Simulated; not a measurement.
in.yaml

```yaml
crystal:
  periodic: [false, false, false]
  atoms:
    - {symbol: Al, position_ang: [0.000000, 0.000000, 0.000000]}
    - {symbol: Al, position_ang: [0.000000, 0.000000, 4.640000]}
basis:
  gaussian: {orbitals: cc-pVTZ}
total_charge: 1
magnetization: {spin_polarized: true, initial_magnetization: 3}
correlation: {method: ccsdt_q, electrons: outside_noble_gas}
```

```sh
$ dft run in.yaml --threads 1 --pin off --events-out ev --progress --plain --max-ram 2393MiB
```

The program prints:

```
704 factors; integrals over basis functions are off by at most 1.6e-7 eV
mean field evaluation 1: about -13153.1998 eV, gradient 2.5e0 eV
mean field evaluation 2: about -13153.2202 eV, gradient 2.5e0 eV
mean field evaluation 4: about -13153.3771 eV, gradient 4.3e-1 eV
mean field evaluation 8: about -13153.3850 eV, gradient 4.9e-3 eV
mean field evaluation 16: about -13153.3850 eV, gradient 3.2e-3 eV
mean field evaluation 32: about -13156.0749 eV, gradient 1.8e-6 eV
mean field evaluation 64: about -13156.0585 eV, gradient 1.1e-1 eV
mean field evaluation 96: about -13154.5631 eV, gradient 3.7e-2 eV
mean field evaluation 128: about -13152.9934 eV, gradient 7.1e0 eV
mean field evaluation 160: about -13154.1208 eV, gradient 4.0e-7 eV
...
mean field -13156.07491777 eV, -483.4768357202 hartree, gradient 2.4e-6 eV, S^2 3.755222; 36 other end points of the search recorded, 0 dependent functions left out
determinant -13156.07491777 eV, -483.4768357202 hartree, with singles and doubles -13157.65393100 eV, -483.5348633863 hartree
determinant -13155.62618290 eV, -483.4603450180 hartree, with singles and doubles -13157.15212327 eV, -483.5164222920 hartree
determinant -13154.67921072 eV, -483.4255444321 hartree, with singles and doubles -13156.27545145 eV, -483.4842051970 hartree
determinant -13154.61537890 eV, -483.4231986561 hartree, with singles and doubles -13156.22162011 eV, -483.4822269319 hartree
determinant -13154.59864201 eV, -483.4225835868 hartree, with singles and doubles -13156.27904086 eV, -483.4843371054 hartree
determinant -13154.58295053 eV, -483.4220069355 hartree, with singles and doubles -13156.27369712 eV, -483.4841407265 hartree
determinant -13154.56346421 eV, -483.4212908263 hartree, with singles and doubles -13156.25358377 eV, -483.4834015744 hartree
determinant -13154.53332303 eV, -483.4201831584 hartree, with singles and doubles -13156.14911363 eV, -483.4795623676 hartree
determinant -13154.51598906 eV, -483.4195461467 hartree, with singles and doubles -13156.19143729 eV, -483.4811177336 hartree
determinant -13154.45685658 eV, -483.4173730682 hartree, with singles and doubles -13156.30434092 eV, -483.4852668656 hartree
determinant -13154.20389844 eV, -483.4080770281 hartree, with singles and doubles -13155.96890165 eV, -483.4729396996 hartree
determinant -13154.12078356 eV, -483.4050226125 hartree, with singles and doubles -13156.03489899 eV, -483.4753650573 hartree
determinant -13153.98171964 eV, -483.3999121077 hartree, with singles and doubles -13155.87362545 eV, -483.4694383639 hartree
determinant -13153.38502214 eV, -483.3779838790 hartree, with singles and doubles -13157.01973144 eV, -483.5115569820 hartree
determinant -13153.05079665 eV, -483.3657013188 hartree, with singles and doubles -13156.91506563 eV, -483.5077105847 hartree
determinant -13153.04649420 eV, -483.3655432069 hartree, with singles and doubles -13156.81857142 eV, -483.5041644877 hartree
determinant -13152.67282321 eV, -483.3518110511 hartree, with singles and doubles -13156.47607775 eV, -483.4915780774 hartree
determinant -13152.66689680 eV, -483.3515932595 hartree, with singles and doubles -13156.40625107 eV, -483.4890119945 hartree
determinant -13156.07491777 eV, -483.4768357202 hartree, with singles and doubles -13157.62019933 eV, -483.5336237702 hartree
determinant -13155.62618290 eV, -483.4603450180 hartree, with singles and doubles -13157.12333842 eV, -483.5153644684 hartree
10 core orbitals not correlated: weight in the atoms' cores, before any rotation towards them, 1.000 or more for the frozen orbitals, at most 0.000 for the correlated occupied ones
reference -13156.07491777 eV, -483.4768357202 hartree; 4, 1 occupied and 54, 57 virtual orbitals, 704 factors
second order -1.07011553 eV of doubles, -0.00000000 eV of singles
...
cycle   2  -1.57725454 eV  change   -6.4e-8 eV  update   1.4e-6
cycle   3  -1.57725452 eV  change    1.8e-8 eV  update   1.4e-6
cycle   4  -1.57725457 eV  change   -5.1e-8 eV  update   1.4e-6
cycle   5  -1.57725463 eV  change   -5.8e-8 eV  update   1.6e-6
cycle   6  -1.57725462 eV  change    1.1e-8 eV  update   1.6e-6
cycle   7  -1.57725470 eV  change   -8.0e-8 eV  update   1.6e-6
cycle   8  -1.57725490 eV  change   -2.1e-7 eV  update   1.4e-6
cycle   9  -1.57725504 eV  change   -1.3e-7 eV  update   1.2e-6
cycle  10  -1.57725526 eV  change   -2.2e-7 eV  update   9.4e-7
cycle  11  -1.57725533 eV  change   -7.5e-8 eV  update   3.7e-7
perturbative correction -0.00079197 eV, -0.0000291044 hartree
Total energy: -13157.65296507 eV, -483.5348278890 hartree
```

Ran on 1 thread of Arm Neoverse N1, shared host: 2.4 min wall, 0.35 GiB peak host memory.
